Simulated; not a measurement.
Reaction: CH3NO (SMILES NC=O) → CH2NO (SMILES [NH]C=O, doublet) + H (doublet) (the H-N bond breaks)
Each species at its own B3LYP-D3(BJ)/def2-TZVP minimum, one conformer. The radical's is twisted, with its N-H bond well out of the NCO plane; a planar form may lie lower, which would lower the dissociation energy.

Wanted: bond dissociation energy (electronic), in kcal/mol. Open shells are spin-unrestricted; no spin-orbit coupling. CBS(X,Y): correlation extrapolated as X^-3, Hartree-Fock from the larger set. A bracket is a step between two methods taken in the basis named. Functionals run without relativity, which enters their misses. Double hybrids freeze cores in their MP2 part. '+ core + X2C': CCSD(T) terms for core correlation (cc-pwCVTZ) and scalar relativity (cc-pVTZ-DK). For partners of very few electrons the exact lower level stands in for a higher one.

CCSD(T)/CBS(cc-pVTZ,cc-pVQZ) + [CCSDT(Q) - CCSD(T)]/cc-pVDZ + core + X2C gives 123.8 kcal/mol.

Problem. What does PBE/def2-TZVPD give here, and how do the other levels compare?

Solution. PBE gives 120.0 kcal/mol, 3.8 kcal/mol below it. Differences of the others: r2SCAN/def2-TZVPD -5.3; PBE0/def2-TZVPD -3.9; wB97M-V/def2-TZVPD -0.9; B2PLYP/def2-TZVPD -2.7; CCSD(T)/CBS(cc-pVTZ,cc-pVQZ) + core + X2C 0.1 kcal/mol. Nearer than PBE: wB97M-V/def2-TZVPD, B2PLYP/def2-TZVPD, CCSD(T)/CBS(cc-pVTZ,cc-pVQZ) + core + X2C.
